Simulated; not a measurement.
Rock-salt KCl, relaxed (plane waves) with several semilocal functionals. Each gives its own volume and its own elastic constant C11:

| level | V0 (Å³/atom) | elastic constant C11 (GPa) | ln V0 | ln C11 |
|---|---|---|---|---|
| LDA | 28.037 | 59.31 | 3.3335 | 4.0828 |
| PBEsol | 30.410 | 43.16 | 3.4148 | 3.7649 |
| PBE | 32.484 | 36.11 | 3.4807 | 3.5866 |

Task: Fit a straight line to ln C11 against ln V0. What does it predict for r²SCAN, whose volume is 31.152 Å³/atom?

Result: With x = ln V0 and y = ln C11: means 3.40967 and 3.81143; Σ(Δx Δy) = -0.03688, Σ(Δx²) = 0.01087, so the slope is -3.39. At x = 3.4389 the line gives y = 3.81143 + (-3.39) × (3.4389 − 3.40967) = 3.7123, or 40.95 GPa. The run with r²SCAN gives 45.89 GPa, +12.1 % from the line. The rows used scatter about it by up to 2.9 %, while the largest value lies 64 % above the smallest.

The program's density-functional and Hartree–Fock values are scalar-relativistic unless marked +SOC, with PAW data made under PBE.

The program is an electronic-structure code.
